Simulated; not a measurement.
Compare A (`FC1=CCC1`) with its isomer B (`FC1C=CC1`).

Gas-phase electronic energies from the program, PBE0-D4/def2-TZVP geometries. CCSD(T)/CBS is the MP2 limit (def2-TZVPP, def2-QZVPP) plus CCSD(T) − MP2 in def2-TZVPP, frozen cores. Functionals use def2-TZVPP. B3LYP here is the variant with VWN-RPA as its local correlation; programs differ in this.

Problem. Which isomer does CCSD(T)/CBS put lower? Give the gap. (An estimate is asked.)

Solution. The calculation gave: A, by 1.5 kcal/mol.

Problem. Give E(B) − E(A) in kcal/mol with LDA (SPW92), CCSD(T)/def2-TZVPP, B2PLYP, B3LYP, CCSD/def2-TZVPP, PBE-D4, MP2/def2-TZVPP. (Best estimate.)

Solution. Computed: LDA (SPW92) 4.7, CCSD(T)/def2-TZVPP 2.0, B2PLYP 2.2, B3LYP 2.3, CCSD/def2-TZVPP 1.8, PBE-D4 3.7, MP2/def2-TZVPP 2.6. None reverses the order clearly.

Problem. Does the order hold for the free energy at 298.15 K (harmonic terms from PBE0-D4)? (Best estimate.)

Solution. Computed: Yes: G(B) − G(A) = +1.4 kcal/mol.

Largest T1 diagnostic: 0.011.

In def2-TZVPP, CCSD(T) changes the Hartree–Fock value by +1.5 kcal/mol (the triples alone add +0.2 kcal/mol) and MP2 changes it by +2.1 kcal/mol. At CCSD(T), def2-SVP lies +1.0 kcal/mol from the extrapolated value and def2-TZVPP +0.5 kcal/mol.

Wall-clock times of runs on species here (10 atoms): PBE0-D4/def2-TZVPP single point (2 runs), 3.7 to 6 s each; CCSD(T)/def2-SVP single point (2 runs), 6.5 to 11 s each; PBE0-D4/def2-TZVP relaxation (2 runs), 41 to 47 s each; PBE0-D4/def2-TZVP vibrational analysis (2 runs), 3.6 to 5 min each. They ran on 2 threads (processor not recorded). The program was a development build.
